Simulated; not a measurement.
Saddle point of C3H7N, singlet (C₃H₇N (CC(C)=N) → C₃H₇N (C=C(C)N); bonds formed: H1–N5; bonds broken: H1–C2), PBE0-D4/def2-TZVP structure:

```
11
angstrom
H 0.9788 -1.5536 0.1311
C 1.3286 -0.1231 0.5213
C 0.0173 -0.1675 -0.0560
C -0.8895 0.9545 -0.4120
N -0.2345 -1.4371 -0.2685
H 1.3141 -0.4167 1.5711
H 1.9881 0.7216 0.3324
H -1.7527 0.6363 -0.9975
H -1.2264 1.4688 0.4915
H -0.3248 1.6885 -0.9935
H -1.1991 -1.7717 -0.3199
```

Energies are electronic, without zero-point energy. Barriers and step energies count from the start structure reached by relaxing down the imaginary mode; all methods use the PBE0-D4 structures, on which another method's saddle can fall below an end. Basis: def2-TZVPP, with def2-QZVPP for the basis limit; cores frozen in the correlated methods. B3LYP uses VWN-RPA correlation. Extrapolation: Hartree–Fock as exp(−7.88 √X), correlation as X^−2.97.

| method | barrier (eV) | step energy (eV) |
| --- | --- | --- |
| SPW92 | ? | 0.005 |
| PBE-D4 | 2.519 | 0.120 |
| BLYP-D4 | 2.669 | 0.141 |
| r2SCAN-D4 | 2.706 | 0.121 |
| B97M-V | 2.860 | 0.169 |
| PBE0-D4 | 2.740 | 0.114 |
| B3LYP-D4 | 2.833 | 0.128 |
| r2SCAN0-D4 | 2.849 | 0.110 |
| BHLYP-D4 | 3.098 | 0.129 |
| CAM-B3LYP-D4 | 2.901 | 0.127 |
| wB97X-V | 2.938 | 0.181 |
| wB97M-V | 2.861 | 0.149 |
| B2PLYP | 2.877 | 0.155 |
| PBE-QIDH | 2.885 | 0.136 |
| RPA on PBE | 2.934 | 0.245 |
| HF | ? | 0.199 |
| MP2 | ? | 0.163 |
| CCSD | 3.076 | 0.198 |
| CCSD(T) | 2.950 | 0.200 |

Question: Fill in the withheld barriers. (An estimate is asked for; the value comes from the calculation.)

Answer: By the calculation: HF 3.552; MP2 2.858; SPW92 2.282 eV. Each is the energy of the saddle less that of the start structure, by the same method.

For comparison, the barrier by CCSD(T) at an estimated basis limit (MP2 extrapolated from triple and quadruple zeta, plus CCSD(T) − MP2 in triple zeta) is 2.918 eV.

T1 diagnostic: at most 0.017.

For scale, one of the runs: CCSD(T)/def2-TZVPP, 222 basis functions, launched by `dft run in.yaml --threads 4 --pin off --events-out ev --progress --plain --max-ram 9574MiB`. Hardware: 4 CPU threads of a Oxide Virtual Turin-like, shared host. Wall time 43 s; peak host memory 3.7 GiB.
